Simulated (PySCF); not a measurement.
## Frontier levels across methods

Compound: C4H7S (charge -1).
Numbering: `[CH2:1]=[C:2]([CH3:3])[CH2:4][S-:5]` (hydrogens: H6, H7 on C1; H8, H9, H10 on C3; H11, H12 on C4)

Structure used (PBE0-D3(BJ)/def2-SVP), in Å, numbered top down from 1:
```
atom  x, y, z in Å
C1    -0.2932    1.7124   -0.2282
C2    -0.1791    0.3960    0.0143
C3    -1.3518   -0.5319   -0.0857
C4     1.1271   -0.2602    0.3777
S5     1.6256   -1.5372   -0.8238
H6    -1.2452    2.1609   -0.5371
H7     0.5775    2.3746   -0.1644
H8    -1.0252   -1.3843   -0.7069
H9    -2.2452   -0.0459   -0.5092
H10   -1.6080   -0.9336    0.9127
H11    1.8913    0.5367    0.4790
H12    1.0056   -0.6932    1.3974
```

Basis pcSseg-2 throughout (PySCF), one geometry. One conformer (not necessarily the lowest) at the PBE0-D3(BJ)/def2-SVP geometry, without solvent, vibrations or thermal averaging. The geometry's basis has no diffuse functions.

**Question.** How do the orbital energies and the gap change with the method?

**Answer.** 
| method | kind | HOMO (eV) | LUMO (eV) | gap (eV) | SCF cycles |
| --- | --- | --- | --- | --- | --- |
| BLYP | GGA | 1.25 | 3.44 | 2.19 | 17 |
| OPBE | GGA | 1.18 | 3.49 | 2.31 | 17 |
| B97-D | GGA | 1.13 | 3.46 | 2.33 | 17 |
| PBE | GGA | 1.09 | 3.36 | 2.26 | 17 |
| KT3 | GGA | 1.08 | 3.35 | 2.27 | 17 |
| KT2 | GGA | 1.00 | 3.40 | 2.41 | 17 |
| BP86 | GGA | 0.98 | 3.30 | 2.32 | 18 |
| LDA | LDA | 0.94 | 3.16 | 2.22 | 16 |
| B97-2 | global hybrid | 0.25 | 4.15 | 3.90 | 14 |
| B3LYP | global hybrid | 0.23 | 3.85 | 3.63 | 14 |
| PBE0 | global hybrid | 0.01 | 4.13 | 4.12 | 14 |
| mPW1PW91 | global hybrid | -0.01 | 4.13 | 4.14 | 14 |
| BHandHLYP | global hybrid | -0.96 | 4.60 | 5.57 | 13 |
| CAM-B3LYP | range-separated hybrid | -1.25 | 4.78 | 6.03 | 13 |
| wB97X-D | range-separated hybrid | -1.82 | 5.74 | 7.55 | 14 |
| HF | Hartree–Fock | -2.56 | 6.08 | 8.64 | 11 |
| LC-wPBE | range-separated hybrid | -2.58 | 5.86 | 8.44 | 14 |

The HOMO spans 3.83 eV, from BLYP down to LC-wPBE, and the gap runs from 2.19 eV (BLYP) to 8.64 eV (HF). Over the methods BLYP (0 %), OPBE (0 %), B97-D (0 %), PBE (0 %), KT3 (0 %), KT2 (0 %), BP86 (0 %), LDA (0 %), B97-2 (21 %), B3LYP (20 %), PBE0 (25 %), mPW1PW91 (25 %), BHandHLYP (50 %), HF (100 %), a straight line through the gap against the share of exact exchange rises by 0.64 eV for each 10 % (correlation coefficient 0.998). Where the HOMO energy of this anion is positive, the outermost electrons may be held by the finite basis alone.

Cost: 16 timed runs behind this (inputs of 12 atoms) took 14 to 61 s of wall time each (median 40 s), on one thread (processor not recorded). Among them: HF/pcSseg-2 NMR shielding, 14 s; B3LYP/pcSseg-2 NMR shielding, 27 s; B97-2/pcSseg-2 NMR shielding, 33 s; KT3/pcSseg-2 NMR shielding, 40 s; BP86/pcSseg-2 NMR shielding, 42 s; LC-wPBE/pcSseg-2 NMR shielding, 61 s. Each time covers all that its run computed.
